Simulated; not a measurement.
in.yaml

```yaml
crystal:
  periodic: [false, false, false]
  atoms:
    - {symbol: Al, position_ang: [0.000000, 0.000000, 1.569200]}
    - {symbol: N, position_ang: [0.000000, 0.000000, -0.216000]}
    - {symbol: N, position_ang: [0.000000, 0.000000, -1.353200]}
basis:
  gaussian: {orbitals: cc-pVDZ}
magnetization: {spin_polarized: true, initial_magnetization: 1}
hamiltonian: {xc: hf}
scf: {lower_state_search: off}
output: {orbitals: {seedname: orbitals}}
```

```sh
$ dft run in.yaml --threads 1 --pin off --events-out ev --progress --plain --max-ram 2393MiB
```

The program prints:

```
these checks for a lower state are left out or cut short: stability, starts, cluster_reference, orbital_swaps, neighbouring_geometries, increment
458 factors; integrals over basis functions are off by at most 6.0e-4 eV
mean field evaluation 1: about -9544.5788 eV, gradient 1.1e1 eV
mean field evaluation 2: about -9544.6847 eV, gradient 1.1e1 eV
mean field evaluation 4: about -9545.5461 eV, gradient 1.8e0 eV
mean field evaluation 8: about -9545.5948 eV, gradient 3.7e-1 eV
mean field evaluation 16: about -9545.6096 eV, gradient 2.9e-4 eV
mean field -9545.60959981 eV, -350.7946825465 hartree, gradient 5.8e-6 eV, S^2 0.799400; 0 other end points of the search recorded, 0 dependent functions left out
reference -9545.60959981 eV, -350.7946825465 hartree; 14, 13 occupied and 32, 33 virtual orbitals, 458 factors
Total energy: -9545.60959981 eV, -350.7946825465 hartree
Checks for a lower state left out: stability, starts, cluster_reference, orbital_swaps, neighbouring_geometries, increment
```

Ran on 1 thread of Arm Neoverse N1, shared host: 0.48 s wall, 0.21 GiB peak host memory.
